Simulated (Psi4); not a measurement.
# BHLYP/cc-pVTZ run of F2 (fluorine)

Aim: the vertical singlet–triplet gap of F2 (fluorine) at BHLYP/cc-pVTZ, from 2 runs. 

Program for the calculation: Psi4 1.11.

4 further runs of the same task are left out: 4 that didn't finish.

### 1 The system as given

F2: 2 atoms, total charge 0, spin state singlet. As SMILES, `FF`. The coordinates come from a PBE0-D4/def2-TZVP relaxation.

Bond lengths: F1–F2 1.376 Å.

### 2 A single-point energy at BHLYP/cc-pVTZ

Contents of f2.in:

```
memory 1.6 GB

molecule {
  F
  F 1 R2

  R2 = 1.375613
  symmetry c1
}

set {
  puream               true
  e_convergence        1e-09
  d_convergence        1e-08
  scf_type             pk
  dft_radial_points    99
  dft_spherical_points 590
}

e = energy("bhhlyp/cc-pVTZ")
print_variables()
```

The run is started by

```console
$ psi4 f2.in f2.out -n 1
```

f2.out:

```text
[...]
  Running in c1 symmetry.
[...]
  Nuclear repulsion =   31.159456957930765
[...]
  Multiplicity = 1
[...]
  Nalpha       = 9
  Nbeta        = 9
[...]
    Number of basis functions: 60
[...]
   @RKS iter   1:  -199.48887214082990   -3.65526e-01   3.82237e-03 DIIS/ADIIS
[...]
   @RKS iter   8:  -199.50194963308843   -3.41061e-13   6.16726e-10 DIIS
[...]
    Orbital Energies [Eh]
    ---------------------
    Doubly Occupied:
       1A    -25.422360     2A    -25.422230     3A     -1.534056
       4A     -1.256469     5A     -0.678721     6A     -0.659971
       7A     -0.659971     8A     -0.511333     9A     -0.511333
[...]
  @RKS Final Energy:  -199.50194963308843
   => Energetics <=
    Nuclear Repulsion Energy =             31.1594569579307645
    One-Electron Energy =                -340.2872481923544115
    Two-Electron Energy =                 120.3595132981653109
    DFT Exchange-Correlation Energy =     -10.7336716968301396
    Empirical Dispersion Energy =           0.0000000000000000
    VV10 Nonlocal Energy =                  0.0000000000000000
    Total Energy =                       -199.5019496330884294
[...]
 Multipole Moments:
 ------------------------------------------------------------------------------------
     Multipole            Electronic (a.u.)      Nuclear  (a.u.)        Total (a.u.)
 ------------------------------------------------------------------------------------
 L = 1.  Multiply by 2.5417464519 to convert [e a0] to [Debye]
 Dipole X            :          0.0000000            0.0000000            0.0000000
 Dipole Y            :          0.0000000            0.0000000            0.0000000
 Dipole Z            :          0.0000000            0.0000000            0.0000000
 Magnitude           :                                                    0.0000000
[...]
```

Run time: 4.5 s. Hardware: 1 thread of Intel Xeon Platinum 8259CL at 2.50GHz (Skylake/Cascade Lake), shared host; peak memory 0.43 GiB.

### 3 The triplet: energy and gradient at UBHLYP/cc-pVTZ

Contents of calc.dat:

```
memory 1600 mb

molecule {
  0 3
  F     -0.583900     0.212400    -0.295000
  F      0.583900    -0.212400     0.295000
  units angstrom
  symmetry c1
}

set basis cc-pVTZ
set reference uks
set puream true
set e_convergence 1e-09
set d_convergence 1e-08
set scf_type pk
set dft_radial_points 99
set dft_spherical_points 590
set maxiter 100

e, wfn = gradient("bhhlyp", return_wfn=True)
```

The run is started by

```console
$ psi4 -n 1 calc.dat calc.out
```

calc.out:

```text
[...]
  Running in c1 symmetry.
[...]
  Nuclear repulsion =   31.159450748216873
[...]
  Multiplicity = 3
[...]
  Nalpha       = 10
  Nbeta        = 8
[...]
    Number of basis functions: 60
[...]
   @UKS iter   1:  -199.35869158466033   -2.35346e-01   3.30336e-03 ADIIS/DIIS
[...]
   @UKS iter   9:  -199.37408414056432   -1.02318e-12   1.78547e-09 DIIS
[...]
   @S^2 Observed:                2.014344937E+00
[...]
    Orbital Energies [Eh]
    ---------------------
    Alpha Occupied:
       1A    -25.411576     2A    -25.411503     3A     -1.575920
       4A     -1.317595     5A     -0.785151     6A     -0.716015
       7A     -0.665222     8A     -0.578067     9A     -0.522267
      10A     -0.385434
    Alpha Virtual:
      11A      0.657656    12A      0.698133    13A      0.723612
      14A      0.812146    15A      0.831881    16A      0.854103
      17A      0.978537    18A      1.543341    19A      1.680882
      20A      1.706579    21A      1.863754    22A      1.864102
      23A      2.110289    24A      2.110574    25A      2.200901
[...]
  @UKS Final Energy:  -199.37408414056432
   => Energetics <=
    Nuclear Repulsion Energy =             31.1594507482168730
    One-Electron Energy =                -340.3866931315366173
    Two-Electron Energy =                 120.6149752386056804
    DFT Exchange-Correlation Energy =     -10.7618169958502676
    Empirical Dispersion Energy =           0.0000000000000000
    VV10 Nonlocal Energy =                  0.0000000000000000
    Total Energy =                       -199.3740841405643209
[...]
 Multipole Moments:
 ------------------------------------------------------------------------------------
     Multipole            Electronic (a.u.)      Nuclear  (a.u.)        Total (a.u.)
 ------------------------------------------------------------------------------------
 L = 1.  Multiply by 2.5417464519 to convert [e a0] to [Debye]
 Dipole X            :         -0.0000000            0.0000000           -0.0000000
 Dipole Y            :         -0.0000000            0.0000000           -0.0000000
 Dipole Z            :          0.0000000            0.0000000            0.0000000
 Magnitude           :                                                    0.0000000
[...]
  -Total Gradient:
     Atom            X                  Y                   Z
    ------   -----------------  -----------------  -----------------
       1        0.275971524518    -0.000000000000     0.000000000000
       2       -0.275971524518     0.000000000000    -0.000000000000
[...]
```

Wall time 8.4 s (1 thread of Intel Xeon Platinum 8259CL at 2.50GHz (Skylake/Cascade Lake), shared host); peak memory 0.43 GiB.

### 4 Results

Level: BHLYP/cc-pVTZ.

```
                                        quantity          value
                           singlet: total energy  -199.50195 Eh
                          singlet: dipole moment         0.00 D
                            singlet: HOMO energy      -13.91 eV
                            singlet: LUMO energy       -1.21 eV
                          singlet: HOMO–LUMO gap       12.70 eV
                           triplet: total energy  -199.37408 Eh
                          triplet: dipole moment         0.00 D
     triplet: HOMO energy (highest over α and β)      -10.49 eV
      triplet: LUMO energy (lowest over α and β)       -4.80 eV
                                   triplet: ⟨S²⟩          2.014
               triplet: largest force on an atom    14.191 eV/Å
vertical energy of the triplet above the singlet       3.479 eV
```

In words: At this shape the triplet lies 3.48 eV (336 kJ/mol) above the singlet.
